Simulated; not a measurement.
System: 1T (CdI2-type) SnS₂. Method: r²SCAN (plane waves, PAW).

Settings: plane-wave cutoff 600 eV, 12×12×6 k mesh (along the axes of the cell as run), scalar-relativistic PAW data made under PBE.

Computed at the level's own relaxed cell.

```yaml
crystal:
  lattice:
    - [3.67337, 0.00000, 0.00000]
    - [-1.83668, 3.18123, 0.00000]
    - [0.00000, 0.00000, 6.27417]
  atoms:
    - { symbol: Sn, position: [0.00000, 0.00000, 0.00000] }
    - { symbol: S, position: [0.33333, 0.66667, 0.23301] }
    - { symbol: S, position: [0.66667, 0.33333, 0.76699] }
```

Task: Give the elastic tensor (Voigt notation, GPa, ions relaxed, in the Cartesian axes of the cell as printed).

Result: 
```
  125.6    32.2     4.8     0.0     0.0     0.0
   32.2   125.6     4.8     0.0     0.0     0.0
    4.8     4.8    12.5     0.0     0.0     0.0
    0.0     0.0     0.0     4.4     0.0     0.0
    0.0     0.0     0.0     0.0     4.4     0.0
    0.0     0.0     0.0     0.0     0.0    46.7
```

Note: the cell comes from a level without a dispersion term, which matters for the spacing of layers, chains or molecules; the cell has widely spaced layers and the level no dispersion term, so their spacing and the moduli can rest on weak binding.

Computed values are for the static lattice.

The program is an electronic-structure code.
